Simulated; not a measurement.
## Relaxing SrGa

These are results of DFT PBE, scalar-relativistic, plane waves, PAW, not measurements. Cutoff 420 eV, Γ-centred k mesh, Gaussian smearing, no spin polarisation in the final step.

SrGa was placed on the rock salt structure type (Fm-3m, No. 225), with Sr in place of Na, Ga in place of Cl, at a guessed volume.

```xyz
2
Lattice="0.0000 2.9422 2.9422 2.9422 0.0000 2.9422 2.9422 2.9422 0.0000" Properties=species:S:1:pos:R:3 pbc="T T T"
Sr    0.0000    0.0000    0.0000
Ga    2.9422    2.9422    2.9422
```

Cell and atoms relax at zero pressure; the relaxation can't lower the symmetry of the start. After a coarse first stage the cell is made exact in the group found at 0.06 Å.

Formation energies are uncorrected and refer to the elements' standard structures at the same level.

(1) Describe the relaxed structure.

(2) What are its volume, energy, density and gap?

Results:

(1) It keeps Fm-3m (No. 225). The result has the rock salt structure. Conventional cell: a = 6.582 Å. Sr is coordinated by 6 Ga at 3.29 Å; around Ga lie 6 Sr at 3.29 Å.

```cif
data_structure
_symmetry_space_group_name_H-M 'Fm-3m'
_symmetry_Int_Tables_number 225
_cell_length_a 6.5816
_cell_length_b 6.5816
_cell_length_c 6.5816
_cell_angle_alpha 90.000
_cell_angle_beta 90.000
_cell_angle_gamma 90.000
_cell_volume 285.10
loop_
_atom_site_label
_atom_site_type_symbol
_atom_site_symmetry_multiplicity
_atom_site_Wyckoff_symbol
_atom_site_fract_x
_atom_site_fract_y
_atom_site_fract_z
_atom_site_occupancy
Sr1 Sr 4 a 0.00000 0.00000 0.00000 1
Ga1 Ga 4 b 0.50000 0.00000 0.00000 1
```

(2) The volume per atom is 35.64 Å³ and the density is 3.67 g/cm³. The energy over the elements is -0.05 eV/atom and the gap on the 14×14×14 mesh is 0 eV (a metal).

The final run used a 14×14×14 mesh on its 2-atom cell and 0.10 eV smearing. For metals, differences of a few meV/atom aren't resolved. A structure relaxed within its symmetry needn't be a true minimum.

Cost: 3 runs of about 0.52 core-minutes in all, on Arm Neoverse V2 (shared hosts).